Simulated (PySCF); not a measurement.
**Predicted spectroscopic data**

How the numbers were obtained: J couplings at B3LYP/pcJ-1 (spin–dipole term left out of most H,H and C,H couplings), coordinates at the PBE0-D3(BJ)/def2-SVP level, GIAO PBE0/pcSseg-1 shieldings, in PySCF 2.14.0 with density-fitted response routines (relativity neglected, one conformer, no solvent, one averaged value for each set of equivalent atoms).

References, each an isolated molecule treated in the same way: TMS for 1H (σref 31.27) and 13C (σref 184.41). Multiplet labels drop J under 1 Hz and among equivalent protons, and merge close values. Unscaled 3J(H,H) run several per cent high. Where no couplings were computed, multiplicities follow the n + 1 count of equivalent neighbours, and m marks all less simple cases (inequivalent or close neighbours, rings, F or P nearby). Shifts are as computed. Against solution values, carbons near 30 ppm lie about +2 ppm off and those near 130 ppm about +5 ppm (rms about the fit 1.9 ppm; single classes can miss by 10 ppm). Of 1328 compounds with measured shifts, 309 miss one by over three times the rms of a fit or turn the order of signals round; such compounds aren't used in these exercises. Signals without a measured value on file couldn't be tested in this way; 1H shifts scatter by 0.2 ppm about their fit, and single ones miss by 0.5 ppm.

**1.** SMILES COC(=O)c1ccc(C(C)=O)cc1, C10H10O3. 1H NMR (500 MHz, computed): δ 8.40 (d, J = 9.2 Hz, 2H), 8.20 (d, J = 9.2 Hz, 2H), 3.90 (s, 3H), 2.59 (s, 3H). 13C{1H} NMR (computed): δ 198.2 (C), 169.5 (C), 142.2 (C), 137.4 (C), 136.0 (CH), 133.8 (CH), 52.6 (CH3), 27.7 (CH3).

**2.** `CN(C)C(N(C)C)(N(C)C)N(C)C`, C9H24N4. 1H NMR (500 MHz, computed): δ 2.54 (s, 24H). 13C{1H} NMR (computed): δ 103.0, 41.0.

**3.** Coumarin (SMILES O=c1ccc2ccccc2o1). 1H NMR (500 MHz, computed): δ 7.64 (ddd, J = 9.3, 8.2, 1.2 Hz, 1H), 7.55 (d, J = 10.9 Hz, 1H), 7.49 (d, J = 9.3 Hz, 1H), 7.45 (dd, J = 8.6, 1.2 Hz, 1H), 7.33 (t, J = 8.4 Hz, 1H), 6.30 (d, J = 10.9 Hz, 1H). 13C{1H} NMR (computed): δ 160.4 (C), 159.0 (C), 148.9 (CH), 137.7 (CH), 133.1 (CH), 128.2 (CH), 123.1 (CH), 122.5 (CH), 122.1 (C).

Wall-clock times: PBE0/pcSseg-1 NMR shielding (3 runs, 17 to 37 atoms), 37 to 83 s each; B3LYP/pcJ-1 indirect spin-spin coupling (2 runs, 17 to 23 atoms), 52 s to 1.8 min each. They ran on 2 threads of Intel Xeon Platinum 8375C or Intel Xeon Platinum 8488C. This isn't a like-for-like benchmark. The hosts were shared with other jobs, which can slow a run.
